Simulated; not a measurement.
# Smallest direct gap on the k points sampled of cubic perovskite KTaO3 at several levels of theory

No measured gap is used here.

PBE-D3(BJ) is at its own relaxed cell (12.84 Å³/atom), the two hybrids at the measured cell (12.69 Å³/atom).

Question: Put these levels in order of the smallest direct gap on the k points sampled that they give for cubic perovskite KTaO3, smallest first: B3LYP (VWN-RPA form), PBE-D3(BJ), dielectric-dependent PBE hybrid.

Answer: PBE-D3(BJ) (2.81 eV), dielectric-dependent PBE hybrid (4.40 eV), B3LYP (VWN-RPA form) (4.56 eV)

At these levels the smallest gap is indirect and lower: PBE-D3(BJ) 2.20, B3LYP (VWN-RPA form) 3.93, dielectric-dependent PBE hybrid 3.77 eV. Computed values are for a static lattice. Levels without +SOC have no spin–orbit coupling; where heavier elements are present it shifts gaps, mostly down, and can invert bands.  The dielectric-dependent PBE hybrid took an exact-exchange fraction of 0.187 (1/ε∞ as computed). Values are at the measured cell; PBE-D3(BJ) at the level's own relaxed cell. Cutoffs and k meshes differ between the levels. The program's density-functional and Hartree–Fock values are scalar-relativistic unless marked +SOC, with PAW data made under PBE.
